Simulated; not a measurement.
Born–Oppenheimer molecular dynamics of BH3O (5 atoms, charge 0, multiplicity 1). It starts at the highest image of a converged band. Of that band: Neighbouring images differ by up to 2.4 eV, so the band resolves the path poorly. A vibrational analysis at the climbing image gives one clearly imaginary mode, 1842i cm⁻¹: a first-order saddle point.

Level of theory: RHF/def2-TZVP.

```
ensemble                      : NVE (velocity Verlet)
time step                     : 0.5 fs
steps asked                   : 200
starting velocities drawn for : 100 K
seed                          : 10123
```

Frames 1 fs apart, positions in Å, forces in eV/Å.

Velocities at 45 fs (Å/ps):

```
B -7.54 3.88 -15.31
O 4.29 -0.22 16.26
H 15.06 -10.56 -11.75
H 3.79 -12.22 -53.48
H -5.98 -15.26 -28.74
```

```xyz
5
Properties=species:S:1:pos:R:3:forces:R:3 time_fs=45 energy_less_start_eV=-0.607 T=1666
B -0.095 0.176 -0.804 -0.24 -0.04 -0.28
O 0.806 0.020 1.318 -0.21 0.69 -0.12
H -0.067 0.273 1.613 0.92 0.12 0.12
H 1.363 0.794 1.189 -0.79 -0.76 0.31
H -1.168 -0.139 -0.276 0.31 -0.01 -0.03
5
Properties=species:S:1:pos:R:3:forces:R:3 time_fs=46 energy_less_start_eV=-0.600 T=1648
B -0.103 0.180 -0.820 -0.20 -0.03 -0.32
O 0.811 0.020 1.334 1.00 0.03 -0.56
H -0.049 0.264 1.603 -0.29 0.58 0.49
H 1.363 0.778 1.137 -0.78 -0.56 0.39
H -1.173 -0.154 -0.304 0.27 -0.02 0.01
5
Properties=species:S:1:pos:R:3:forces:R:3 time_fs=47 energy_less_start_eV=-0.578 T=1593
B -0.111 0.183 -0.835 -0.14 0.00 -0.37
O 0.816 0.019 1.350 1.84 -0.70 -0.76
H -0.033 0.260 1.596 -1.33 0.93 0.73
H 1.356 0.757 1.089 -0.57 -0.18 0.34
H -1.175 -0.169 -0.333 0.20 -0.04 0.05
5
Properties=species:S:1:pos:R:3:forces:R:3 time_fs=48 energy_less_start_eV=-0.578 T=1591
B -0.118 0.187 -0.851 -0.07 0.03 -0.41
O 0.822 0.019 1.365 1.57 -1.12 -0.52
H -0.030 0.265 1.597 -1.34 0.93 0.65
H 1.343 0.735 1.044 -0.26 0.24 0.19
H -1.175 -0.185 -0.361 0.10 -0.07 0.09
5
Properties=species:S:1:pos:R:3:forces:R:3 time_fs=49 energy_less_start_eV=-0.598 T=1641
B -0.126 0.191 -0.868 0.01 0.06 -0.43
O 0.828 0.018 1.381 0.37 -1.02 -0.05
H -0.039 0.278 1.604 -0.32 0.60 0.31
H 1.327 0.714 1.001 -0.06 0.47 0.05
H -1.174 -0.202 -0.389 0.00 -0.11 0.12
5
Properties=species:S:1:pos:R:3:forces:R:3 time_fs=50 energy_less_start_eV=-0.602 T=1653
B -0.134 0.195 -0.884 0.06 0.08 -0.44
O 0.836 0.016 1.395 -0.80 -0.45 0.26
H -0.051 0.297 1.614 0.87 0.14 -0.02
H 1.311 0.698 0.958 -0.06 0.36 0.07
H -1.173 -0.220 -0.415 -0.07 -0.13 0.13
5
Properties=species:S:1:pos:R:3:forces:R:3 time_fs=51 energy_less_start_eV=-0.592 T=1628
B -0.142 0.199 -0.902 0.07 0.09 -0.42
O 0.842 0.014 1.411 -1.31 0.30 0.18
H -0.054 0.318 1.623 1.55 -0.21 -0.18
H 1.295 0.685 0.916 -0.20 -0.04 0.29
H -1.173 -0.238 -0.440 -0.10 -0.14 0.12
5
Properties=species:S:1:pos:R:3:forces:R:3 time_fs=52 energy_less_start_eV=-0.592 T=1628
B -0.150 0.203 -0.919 0.03 0.08 -0.38
O 0.848 0.013 1.426 -1.14 0.88 -0.18
H -0.044 0.336 1.631 1.51 -0.36 -0.13
H 1.276 0.672 0.877 -0.31 -0.47 0.60
H -1.173 -0.259 -0.464 -0.09 -0.13 0.09
5
Properties=species:S:1:pos:R:3:forces:R:3 time_fs=53 energy_less_start_eV=-0.605 T=1660
B -0.158 0.207 -0.937 -0.05 0.04 -0.32
O 0.853 0.011 1.441 -0.44 1.04 -0.63
H -0.019 0.351 1.639 0.77 -0.26 0.11
H 1.254 0.654 0.844 -0.25 -0.72 0.81
H -1.175 -0.280 -0.487 -0.03 -0.10 0.04
5
Properties=species:S:1:pos:R:3:forces:R:3 time_fs=54 energy_less_start_eV=-0.608 T=1667
B -0.166 0.211 -0.955 -0.15 -0.01 -0.25
O 0.858 0.011 1.456 0.51 0.72 -0.97
H 0.012 0.365 1.647 -0.39 0.06 0.46
H 1.231 0.629 0.818 -0.02 -0.71 0.78
H -1.177 -0.303 -0.510 0.04 -0.06 -0.03
5
Properties=species:S:1:pos:R:3:forces:R:3 time_fs=55 energy_less_start_eV=-0.594 T=1633
B -0.174 0.215 -0.974 -0.25 -0.07 -0.17
O 0.864 0.010 1.470 1.16 0.15 -1.00
H 0.040 0.378 1.659 -1.35 0.39 0.77
H 1.207 0.598 0.799 0.32 -0.47 0.49
H -1.178 -0.326 -0.533 0.12 0.00 -0.09
5
Properties=species:S:1:pos:R:3:forces:R:3 time_fs=56 energy_less_start_eV=-0.593 T=1630
B -0.182 0.220 -0.992 -0.32 -0.13 -0.11
O 0.869 0.010 1.484 0.90 -0.20 -0.63
H 0.056 0.396 1.679 -1.38 0.39 0.83
H 1.186 0.563 0.786 0.63 -0.11 0.04
H -1.178 -0.349 -0.557 0.18 0.05 -0.14
```

Of the whole run (100 fs, mean temperature of the second half 1764 K): The conserved energy stayed within 0.21 meV per atom of its start (net change 0.047 meV per atom), so the integration is sound. The kinetic energy rose, since the run started high on the potential surface and went downhill. It ends in pieces (BH + H2O), so much of that is their flight and rotation, not heat. A run of 0.1 ps of so small a system gives no equilibrium averages. The orbitals stay closed-shell, which can raise the energy where a bond breaks towards radicals; this wasn't checked here.

Run time: 55 s on 1 thread of Intel(R) Xeon(R) Platinum 8488C (Sapphire Rapids) (shared host), peak memory 0.12 GiB.
